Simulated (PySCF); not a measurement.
Level of theory: PySCF with PBE-D3(BJ)/def2-TZVP // PBE0-D4/def2-TZVP. Isolated molecules, 0 K electronic values unless said otherwise. Excitations are Tamm–Dancoff values on a coarser integration grid. The basis has no diffuse functions, so Rydberg states are missing or too high.

Reference species (SMILES): `ClB(Cl)Cl` (neutral, multiplicity 1).

```yaml
S1–T1 gap (TDA): 0.19 eV
S1 oscillator strength: 0.000
T1 excitation (TDA): 4.93 eV
```

Changed species: `CB(Cl)Cl` (1 of 3 Cl replaced by CH3; the reference has 0 of 3 Cl replaced by CH3).

Predict the effect on the S1–T1 gap (TDA), S1 oscillator strength and T1 excitation (TDA).

the S1–T1 gap (TDA) hardly moves; the S1 oscillator strength is nearly the same; the T1 excitation (TDA) rises by 0.29 eV, to 5.22 eV.
